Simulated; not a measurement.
C5H8 can be A, `CC=C=CC`, or B, `C=C=C(C)C`.

Program: an electronic-structure code. Geometries: PBE0-D4/def2-TZVP. ΔE: electronic, gas phase. CBS: MP2 limit from def2 TZ/QZ plus the TZ coupled-cluster correction, frozen cores. Functionals use def2-TZVPP. B3LYP here is the variant with VWN-RPA as its local correlation; programs differ in this.

Question: Which isomer does CCSD(T)/CBS put lower? Give the gap. (Estimate.)

Answer: The calculation gave: B, by 4.4 kJ/mol.

Question: Give E(B) − E(A) in kJ/mol with B3LYP-D4, MP2/def2-TZVPP, HF/def2-TZVPP, CCSD/def2-TZVPP, B2PLYP, PBE0-D4, PBE-D4. (Estimate.)

Answer: the program gave: B3LYP-D4 -3.4, MP2/def2-TZVPP -5.6, HF/def2-TZVPP -1.0, CCSD/def2-TZVPP -3.9, B2PLYP -2.6, PBE0-D4 -3.2, PBE-D4 -3.0. None reverses the order clearly.

Question: Does the order hold for the free energy at 298.15 K (harmonic terms from PBE0-D4)? (Estimate.)

Answer: The calculation gave: Yes: G(B) − G(A) = -4.4 kJ/mol.

Largest T1 diagnostic: 0.011.

In def2-TZVPP, CCSD(T) changes the Hartree–Fock value by −3.5 kJ/mol (the triples alone add −0.6 kJ/mol) and MP2 changes it by −4.6 kJ/mol. Leaving LDA and LC-ωPBE aside and taking each functional with its dispersion term where it has one, the values, not all of them listed here, spread over 1.7 kJ/mol, from revPBE-D4 to B2PLYP.

Wall times of runs on species here (13 atoms): revPBE-D4/def2-TZVPP single point (2 runs), 1.6 to 2.3 s each; LC-wPBE/def2-TZVPP single point (2 runs), 2 to 2.7 s each; PBE0-D4/def2-TZVP relaxation (2 runs), 21 to 23 s each; CCSD(T)/def2-TZVPP single point (2 runs), 2.5 to 3.2 min each. They ran on 4 threads of Arm Neoverse V1 or Arm Neoverse V2. The hosts were shared with other jobs. The program was a development build.
